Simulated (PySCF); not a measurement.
**C3H5OP (SMILES CP1(=O)C=C1) at 6 levels**

Aim: a comparison of 6 runs (HF/STO-3G, HF/3-21G, B3LYP/6-31G*, B3LYP/def2-SVP, PBE0/def2-SVP, MP2/def2-SVP) of C3H5OP. The job is set up through a Python script.

Program for the calculation: PySCF 2.14.0.

### Step 1. The system as given

C3H5OP has 10 atoms, charge 0, and is taken as a singlet. SMILES: `CP1(=O)C=C1`. The coordinates come from a GFN2-xTB relaxation.

Bond lengths: C1–P2 1.822 Å, P2–O3 1.466 Å, P2–C4 1.797 Å, P2–C5 1.796 Å, C4–C5 1.343 Å, C1–H6 1.089 Å, C1–H7 1.089 Å, C1–H8 1.083 Å, C4–H9 1.072 Å, C5–H10 1.072 Å. Some angles: C1–P2–O3 116.1°, C1–P2–C4 113.5°, C1–P2–C5 113.5°, O3–P2–C4 125.2°, O3–P2–C5 125.2°, C4–P2–C5 43.9°, P2–C4–C5 68.0°, P2–C5–C4 68.1°, P2–C1–H6 107.7°, P2–C1–H7 107.7°.

### Step 2. Energy and forces at HF/STO-3G (run 1)

mol.xyz reads:

```xyz
10
C3H5OP
C     -0.729780    -1.276420    -0.427440
P      0.614540    -0.255580     0.258420
O      1.795500    -0.979980     0.738520
C      0.060880     1.340820     0.868900
C      0.614450     1.433660    -0.350880
H     -1.042320    -1.976540     0.345790
H     -0.322860    -1.841270    -1.264480
H     -1.558640    -0.656120    -0.745900
H     -0.319710     2.005340     1.618760
H      0.887920     2.206090    -1.041680
```

job.py reads:

```python
from pyscf import gto

mol = gto.M(
    atom='mol.xyz',
    verbose=3,
    spin=0,
    max_memory=1860,
    basis='sto-3g',
)

myscf = mol.RHF()
myscf.conv_tol = 1e-10
myscf.kernel()
if not myscf.converged:
    myscf = myscf.newton().run(myscf.mo_coeff, myscf.mo_occ)

e_tot = myscf.e_tot
print('E = %.10f Eh' % e_tot)
grad = myscf.nuc_grad_method().kernel()
dip = myscf.dip_moment()
pop, q = myscf.mulliken_pop()
```

Launch:

```sh
$ OMP_NUM_THREADS=1 python job.py
```

The program printed:

```text
converged SCF energy = -525.637634516242
E = -525.6376345162 Eh
--------------- RHF gradients ---------------
         x                y                z
0 C     0.0011440956     0.0026309887     0.0007468551
1 P     0.0801371988    -0.0947779785     0.0288698230
2 O    -0.0956108685     0.0616130667    -0.0386606552
3 C    -0.0250212076     0.0154789092     0.0573010482
4 C     0.0255201522     0.0239405639    -0.0538054558
5 H     0.0029869461    -0.0029325280     0.0061388049
6 H     0.0067271206    -0.0020635497    -0.0020700143
7 H     0.0017215996     0.0044815936     0.0011406077
8 H     0.0043297548    -0.0036174243    -0.0067724537
9 H    -0.0019347917    -0.0047536415     0.0071114400
----------------------------------------------
Dipole moment(X, Y, Z, Debye): -2.91639,  0.82492, -1.26181
 ** Mulliken pop  **
pop of  0 C 1s            1.99228
pop of  0 C 2s            1.23767
pop of  0 C 2px           1.02794
pop of  0 C 2py           1.04259
pop of  0 C 2pz           1.03982
pop of  1 P 1s            1.99972
pop of  1 P 2s            1.99050
pop of  1 P 3s            1.31627
pop of  1 P 2px           1.97587
pop of  1 P 2py           1.97058
pop of  1 P 2pz           1.97899
pop of  1 P 3px           0.90931
pop of  1 P 3py           0.80319
pop of  1 P 3pz           1.03136
pop of  2 O 1s            1.99866
pop of  2 O 2s            1.93682
pop of  2 O 2px           1.34201
pop of  2 O 2py           1.62847
pop of  2 O 2pz           1.67400
pop of  3 C 1s            1.99362
pop of  3 C 2s            1.23158
pop of  3 C 2px           0.96932
pop of  3 C 2py           1.06195
pop of  3 C 2pz           0.98891
pop of  4 C 1s            1.99361
pop of  4 C 2s            1.23109
pop of  4 C 2px           0.97369
pop of  4 C 2py           1.04572
pop of  4 C 2pz           1.00153
pop of  5 H 1s            0.91709
pop of  6 H 1s            0.91726
pop of  7 H 1s            0.92000
pop of  8 H 1s            0.92931
pop of  9 H 1s            0.92927
 ** Mulliken atomic charges  **
charge of    0C =     -0.34029
charge of    1P =      1.02420
charge of    2O =     -0.57996
charge of    3C =     -0.24538
charge of    4C =     -0.24564
charge of    5H =      0.08291
charge of    6H =      0.08274
charge of    7H =      0.08000
charge of    8H =      0.07069
charge of    9H =      0.07073
```

Wall time 1.1 s (1 thread of AMD EPYC 9R45 (Zen 5), shared host); peak memory 0.12 GiB.

### Step 3. Energy and gradient at HF/3-21G (run 2)

geometry.xyz reads:

```xyz
10

C     -0.729780    -1.276420    -0.427440
P      0.614540    -0.255580     0.258420
O      1.795500    -0.979980     0.738520
C      0.060880     1.340820     0.868900
C      0.614450     1.433660    -0.350880
H     -1.042320    -1.976540     0.345790
H     -0.322860    -1.841270    -1.264480
H     -1.558640    -0.656120    -0.745900
H     -0.319710     2.005340     1.618760
H      0.887920     2.206090    -1.041680
```

input.py reads:

```python
# CP1(=O)C=C1
from pyscf import gto

system = gto.Mole()
system.atom = 'geometry.xyz'
system.verbose = 4
system.charge = 0
system.basis = '3-21g'
system.max_memory = 1860
system.build()

hf = system.RHF()
hf.conv_tol = 1e-10
hf.kernel()
if not hf.converged:
    hf = hf.newton().run(hf.mo_coeff, hf.mo_occ)

e_tot = hf.e_tot
print('Final energy', e_tot)
grad = hf.nuc_grad_method().kernel()
hf.analyze()
```

Launch:

```sh
$ OMP_NUM_THREADS=1 python input.py
```

The program printed:

```text
PySCF version 2.14.0

[... 68 lines left out ...]
converged SCF energy = -529.165012708491
[... 17 lines left out ...]
Two-electron Coulomb Energy =          467.020504059971870
[... 7 lines left out ...]
MO #5   energy= -11.2023927860818  occ= 2
[... 5 lines left out ...]
MO #11  energy= -1.14816407112186  occ= 2
[... 5 lines left out ...]
MO #17  energy= -0.612317849668289 occ= 2
[... 5 lines left out ...]
MO #23  energy= -0.370166052950025 occ= 2
[... 5 lines left out ...]
MO #29  energy= 0.297716815170864  occ= 0
[... 5 lines left out ...]
MO #35  energy= 0.576472305327739  occ= 0
[... 5 lines left out ...]
MO #41  energy= 0.995170779189604  occ= 0
[... 5 lines left out ...]
MO #47  energy= 1.28892414125548   occ= 0
[... 5 lines left out ...]
MO #53  energy= 1.83718065040881   occ= 0
[... 5 lines left out ...]
MO #59  energy= 3.24593074926867   occ= 0
[... 33 lines left out ...]
pop of  3 C 1s            1.99972
pop of  3 C 2s            1.05961
pop of  3 C 3s            0.00660
pop of  3 C 2px           0.97378
pop of  3 C 2py           1.16699
pop of  3 C 2pz           1.08260
pop of  3 C 3px           0.00402
pop of  3 C 3py           0.01023
pop of  3 C 3pz           0.00445
pop of  4 C 1s            1.99972
pop of  4 C 2s            1.05915
pop of  4 C 3s            0.00658
pop of  4 C 2px           0.97316
pop of  4 C 2py           1.15926
pop of  4 C 2pz           1.09165
pop of  4 C 3px           0.00400
pop of  4 C 3py           0.01033
pop of  4 C 3pz           0.00436
pop of  5 H 1s            0.86005
pop of  5 H 2s            0.01039
pop of  6 H 1s            0.86024
pop of  6 H 2s            0.01038
pop of  7 H 1s            0.86176
pop of  7 H 2s            0.01062
pop of  8 H 1s            0.85166
pop of  8 H 2s            0.01314
pop of  9 H 1s            0.85165
pop of  9 H 2s            0.01314
 ** Mulliken atomic charges  **
charge of    0C =     -0.47361
charge of    1P =      1.25320
charge of    2O =     -0.82035
charge of    3C =     -0.30800
charge of    4C =     -0.30819
charge of    5H =      0.12955
charge of    6H =      0.12938
charge of    7H =      0.12762
charge of    8H =      0.13520
charge of    9H =      0.13521
Dipole moment(X, Y, Z, Debye): -3.96815,  1.85385, -1.66103
```

It took 1.2 s on 1 thread of AMD EPYC 9R45 (Zen 5), shared host; peak memory 0.13 GiB.

Run 3 isn't shown in full; the table further down has it.

### Step 4. Energy and gradient at B3LYP/def2-SVP (run 4)

job.py reads:

```python
import pyscf.grad
from pyscf import gto, dft

mol = gto.Mole()
mol.atom = '''
C     -1.379084    -2.412084    -0.807745
P      1.161312    -0.482976     0.488343
O      3.393003    -1.851894     1.395601
C      0.115047     2.533783     1.641983
C      1.161142     2.709225    -0.663067
H     -1.969699    -3.735119     0.653448
H     -0.610117    -3.479496    -2.389521
H     -2.945403    -1.239887    -1.409547
H     -0.604164     3.789543     3.059013
H      1.677926     4.168906    -1.968490
'''
mol.basis = 'def2-svp'
mol.verbose = 3
mol.max_memory = 1860
mol.unit = 'bohr'
mol.build()

mf = dft.RKS(mol)
mf.xc = 'b3lyp'
mf.grids.level = 5
mf.conv_tol = 1e-10
mf.kernel()
if not mf.converged:
    mf = mf.newton().run(mf.mo_coeff, mf.mo_occ)

energy = mf.e_tot
print(f'total energy: {energy:.8f} hartree')
grad = mf.Gradients().kernel()
mf.analyze()
```

Launch:

```sh
$ OMP_NUM_THREADS=1 python job.py
```

The program printed:

```text
converged SCF energy = -533.598007729234
total energy: -533.59800773 hartree
[... 17 lines left out ...]
MO #9   energy= -4.78920262812253  occ= 2
[... 8 lines left out ...]
MO #18  energy= -0.400152560679174 occ= 2
[... 8 lines left out ...]
MO #27  energy= 0.070040592627667  occ= 0
[... 8 lines left out ...]
MO #36  energy= 0.382125863312118  occ= 0
[... 8 lines left out ...]
MO #45  energy= 0.593782830895939  occ= 0
[... 8 lines left out ...]
MO #54  energy= 0.738856049398566  occ= 0
[... 8 lines left out ...]
MO #63  energy= 1.16395197931792   occ= 0
[... 8 lines left out ...]
MO #72  energy= 1.64074389120734   occ= 0
[... 8 lines left out ...]
MO #81  energy= 2.0650051270676    occ= 0
[... 8 lines left out ...]
MO #90  energy= 2.67850947065627   occ= 0
[... 8 lines left out ...]
MO #99  energy= 3.39102060912586   occ= 0
[... 11 lines left out ...]
Dipole moment(X, Y, Z, Debye): -3.27186,  1.53457, -1.37004
```

Wall time 17 s (1 thread of AMD EPYC 9R45 (Zen 5), shared host); peak memory 1 GiB.

Run 5 isn't shown in full; the table further down has it.

### Step 5. Energy and forces at MP2/def2-SVP (run 6)

input.py reads:

```python
import pyscf.grad
from pyscf import gto, scf, mp

molecule = gto.Mole()
molecule.atom = [
    ('C', (-0.729780, -1.276420, -0.427440)),
    ('P', (0.614540, -0.255580, 0.258420)),
    ('O', (1.795500, -0.979980, 0.738520)),
    ('C', (0.060880, 1.340820, 0.868900)),
    ('C', (0.614450, 1.433660, -0.350880)),
    ('H', (-1.042320, -1.976540, 0.345790)),
    ('H', (-0.322860, -1.841270, -1.264480)),
    ('H', (-1.558640, -0.656120, -0.745900)),
    ('H', (-0.319710, 2.005340, 1.618760)),
    ('H', (0.887920, 2.206090, -1.041680)),
]
molecule.verbose = 4
molecule.basis = 'def2-svp'
molecule.max_memory = 1860
molecule.spin = 0
molecule.build()

mf = scf.RHF(molecule)
mf.conv_tol = 1e-10
mf.kernel()
if not mf.converged:
    mf = mf.newton().run(mf.mo_coeff, mf.mo_occ)

pt = mp.MP2(mf, frozen=9).run()
e_final = pt.e_tot
print(f'total energy: {e_final:.8f} hartree')
grad = pt.Gradients().kernel()
dip = mf.dip_moment()
pop, q = mf.mulliken_pop()
```

Launch:

```sh
$ OMP_NUM_THREADS=1 python input.py
```

The program printed:

```text
PySCF version 2.14.0

[... 68 lines left out ...]
converged SCF energy = -531.785982813551
[... 8 lines left out ...]
total energy: -532.49031676 hartree
[... 8 lines left out ...]
Dipole moment(X, Y, Z, Debye): -3.80422,  1.87735, -1.58505
[... 71 lines left out ...]
pop of  4 C 3dyz          0.01175
pop of  4 C 3dz^2         0.01272
pop of  4 C 3dxz          0.00893
pop of  4 C 3dx2-y2       0.00643
pop of  5 H 1s            0.73892
pop of  5 H 2s            0.14296
pop of  5 H 2px           0.00528
pop of  5 H 2py           0.01046
pop of  5 H 2pz           0.01149
pop of  6 H 1s            0.73908
pop of  6 H 2s            0.14298
pop of  6 H 2px           0.00613
pop of  6 H 2py           0.00833
pop of  6 H 2pz           0.01280
pop of  7 H 1s            0.74567
pop of  7 H 2s            0.15566
pop of  7 H 2px           0.01277
pop of  7 H 2py           0.00876
pop of  7 H 2pz           0.00505
pop of  8 H 1s            0.74209
pop of  8 H 2s            0.15512
pop of  8 H 2px           0.00540
pop of  8 H 2py           0.01026
pop of  8 H 2pz           0.01148
pop of  9 H 1s            0.74213
pop of  9 H 2s            0.15508
pop of  9 H 2px           0.00434
pop of  9 H 2py           0.01249
pop of  9 H 2pz           0.01032
 ** Mulliken atomic charges  **
charge of    0C =     -0.22496
charge of    1P =      0.84867
charge of    2O =     -0.65806
charge of    3C =     -0.18548
charge of    4C =     -0.18509
charge of    5H =      0.09088
charge of    6H =      0.09067
charge of    7H =      0.07210
charge of    8H =      0.07564
charge of    9H =      0.07564
```

It took 8.4 s on 1 thread of AMD EPYC 9R45 (Zen 5), shared host; peak memory 0.71 GiB.

### Step 6. All runs side by side

| run | level | integration grid | frozen core orbitals | energy (Eh) | dipole moment (D) of the reference | HOMO energy (eV) | LUMO energy (eV) | wall time |
| --- | --- | --- | --- | --- | --- | --- | --- | --- |
| 1 | HF/STO-3G | – | – | -525.637635 | 3.28 | -5.85 | 8.32 | 1.1 s |
| 2 | HF/3-21G | – | – | -529.165013 | 4.68 | -10.07 | 3.70 | 1.2 s |
| 3 | B3LYP/6-31G* (spherical functions) | 5 | – | -533.830490 | 4.05 | -6.81 | -0.50 | 16 s |
| 4 | B3LYP/def2-SVP | 5 | – | -533.598008 | 3.86 | -6.87 | -0.78 | 17 s |
| 5 | PBE0/def2-SVP | 5 | – | -533.234637 | 3.95 | -7.16 | -0.61 | 18 s |
| 6 | MP2/def2-SVP | – | 9 | -532.490317 | 4.53 | -10.47 | 3.42 | 8.4 s |

### Step 7. Results

| quantity | value |
| --- | --- |
| run 6: total energy | -532.49032 Eh |
| run 6: dipole moment (Hartree–Fock density) | 4.53 D |
| run 6: HOMO energy (Hartree–Fock orbitals) | -10.47 eV |
| run 6: LUMO energy (Hartree–Fock orbitals) | 3.42 eV |
| run 6: HOMO–LUMO gap (Hartree–Fock orbitals) | 13.89 eV |
| run 6: correlation energy (9 core orbitals frozen) | -704.3 mEh |
| run 6: largest force on an atom | 2.822 eV/Å |

Over runs 1, 2, 3, 4, 5 the dipole moment (its size) runs from 3.28 D (HF/STO-3G) to 4.68 D (HF/3-21G). Over runs 1, 2, 3, 4, 5 the HOMO–LUMO gap runs from 6.09 eV (B3LYP/def2-SVP) to 14.17 eV (HF/STO-3G). The two ends differ in method and basis. Totals of different functionals can't be ranked against each other. In run 1 the basis is minimal, so the values are rough. All runs together took 61 s, the longest 18 s.
